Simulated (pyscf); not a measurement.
Thermochemistry of product channels of F–C(F)(SiH₃)–O–SiH₃ on the singlet surface, in kcal/mol, from ωB97M-D3(BJ)/def2-TZVP energies (ideal gas, 1 atm, RRHO with modes under 100 cm⁻¹ raised to 100, one conformer, R ln 2 for chiral ones without a mode under 150 cm⁻¹). Optimised with ωB97X-D3(BJ)/def2-SVP in PySCF.

```csv
products,ΔE,ΔH(298 K),ΔG(600 K),ΔG(1200 K)
H₃Si–SiH₃ + O=C(F)–F,+27.8,+26.0,+3.9,-16.6
F–SiH₃ + F–C:–O–SiH₃ [singlet],+15.2,+13.1,-10.0,-31.6
```

The channel to H₃Si–SiH₃ + O=C(F)–F turns favourable between 298 and 1200 K (ΔG from +14.9 kcal/mol to -16.6 kcal/mol).

These are energies of the channels, which say nothing of barriers. F–C(F)(SiH₃)–O–SiH₃ lies 79.3 kcal/mol over its isomer F–CH₂–SiH₂–O–SiH₂–F (electronic energy, ωB97M-D3(BJ)).
